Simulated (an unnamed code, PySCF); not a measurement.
Wanted: the gas-phase enthalpy of formation of C1CN2CCN1CC2 at 298 K. Reaction (SMILES): C1CN2CCN1CC2 + 6 C (CH4) + 4 N (NH3) -> 3 CC (C2H6) + 6 CN (CH5N); bond separation energy.

Structures are relaxed separately at B3LYP-D3(BJ)/def2-TZVP in the unnamed code, one conformer each, not searched for the lowest. Cores are frozen in the correlated levels unless marked. Open shells are spin-unrestricted. Spin-orbit coupling is left out. Non-relativistic. Basis-set limits of correlation are two-point, X^-3; Hartree-Fock from the larger set. The bracket is a focal-point correction in the basis named. Thermal terms are rigid-rotor harmonic-oscillator values from B3LYP-D3(BJ) frequencies (unnamed code or PySCF) at 298.15 K and 1 atm. 1 Eh = 627.5095 kcal/mol. PBE is always shown; the other two functionals were drawn at random. The atomisation route leaves out scalar relativity and anharmonic zero-point terms, the atoms' spin-orbit terms, and in the frozen-core level the core correlation. Atomic data: G2/97 table in ASE.

Tabulated enthalpies of formation of the partners: C (CH4) -17.8 kcal/mol, ATcT 1.112; CC (C2H6) -20.0 kcal/mol, ATcT 1.112; CN (CH5N) -5.0 kcal/mol, ATcT 1.112; N (NH3) -10.9 kcal/mol, ATcT 1.112.

```json
[
 {"level": "PBE/def2-TZVPD (unnamed code)", "computed ΔH of the reaction (kcal/mol)": "26.5", "ΔHf by atomisation and measured atoms (kcal/mol)": "-17.5"},
 {"level": "r2SCAN-D4/def2-TZVPD (unnamed code + dftd4)", "computed ΔH of the reaction (kcal/mol)": "33.1", "ΔHf by atomisation and measured atoms (kcal/mol)": "25.9"},
 {"level": "PBE0-D4/def2-TZVPD (unnamed code + dftd4)", "computed ΔH of the reaction (kcal/mol)": "29.6", "ΔHf by atomisation and measured atoms (kcal/mol)": "3.2"},
 {"level": "RI-MP2/CBS(cc-pVTZ,cc-pVQZ)+[CCSD(T)-MP2]/cc-pVTZ (unnamed code)", "computed ΔH of the reaction (kcal/mol)": "35.1", "ΔHf by atomisation and measured atoms (kcal/mol)": "26.6"}
]
```

### Question
Derive ΔHf from the reaction at each level, and compare how far the levels part by the two routes.

### Answer

The partners sum to 60.4 kcal/mol (products minus other reactants), so ΔHf = (60.4 - ΔH):
- PBE/def2-TZVPD: 33.9
- r2SCAN-D4/def2-TZVPD: 27.3
- PBE0-D4/def2-TZVPD: 30.8
- RI-MP2/CBS(cc-pVTZ,cc-pVQZ)+[CCSD(T)-MP2]/cc-pVTZ: 25.3
All levels span 8.6 kcal/mol by the reaction and 44.1 by atomisation; without PBE they span 5.5 and 23.4. The target has no sound value in the tables used.
